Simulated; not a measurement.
Breaking a bond: Si₂, singlet (an excited spin state: the ground state is a triplet).

- RMP2 = MP2 on RHF/cc-pVDZ, frozen core run with an electronic-structure code
- UHF/cc-pVDZ
- RKS-PBE = restricted PBE/cc-pVDZ
- UKS-PBE = unrestricted PBE/cc-pVDZ
- RKS-PBE0 = unnamed code with restricted PBE0/cc-pVDZ
- UKS-PBE0 = unrestricted PBE0/cc-pVDZ run with an electronic-structure code
- FCI = full CI/cc-pVDZ, frozen core

All curves are set to zero at 2.31 Å and compared with full CI in the same basis at 2.31, 2.40, 2.53, 2.64, 2.81, 3.00, 3.24, 3.56, 3.95 Å.

Task: Order the methods by the spread of their error (largest minus smallest) over these points.

Result: UKS-PBE0 has the smallest spread and RMP2 the largest. In order (kcal/mol): UKS-PBE0 17.02, UKS-PBE 18.47, UHF 18.53, RKS-PBE 22.37, RKS-PBE0 37.28, RMP2 53.62.

Errors against full CI at some of the points (kcal/mol):

```
method    2.81 Å  3.56 Å  3.95 Å
--------  ------  ------  ------
UKS-PBE0     8.7    16.2    17.0
UKS-PBE      3.6    15.2    18.5
UHF          0.6   -12.3   -17.0
RKS-PBE      1.6    13.5    22.4
RKS-PBE0     6.5    25.3    37.3
RMP2         1.9    47.8    53.6
```

The scan ran from 1.59 to 7.59 Å; beyond the distances shown full CI changes its symmetry label. The restricted form behind RMP2, RKS-PBE, RKS-PBE0 keeps the bonding electrons paired and can't separate into open-shell fragments. The T1 diagnostic of CCSD on the restricted reference of RMP2 exceeds 0.045 at 3.24 to 3.95 Å. The RMP2 curve steepens abruptly beyond 3.00 Å, a sign that its restricted reference switches to another solution there; its errors at 3.56 and 3.95 Å, and so its spread, include that kink. The unrestricted determinant behind UHF is spin-contaminated at 2.23 to 3.95 Å (<S²> up to 2.0, against 0.00 for a pure singlet). The unrestricted solution behind UKS-PBE, UKS-PBE0 changes between 3.24 and 3.56 Å, which can leave a kink. The unrestricted determinant behind UKS-PBE is spin-contaminated at 2.23 to 3.95 Å (<S²> up to 1.8, against 0.00 for a pure singlet). The unrestricted determinant behind UKS-PBE0 is spin-contaminated at 2.23 to 3.95 Å (<S²> up to 1.9, against 0.00 for a pure singlet).
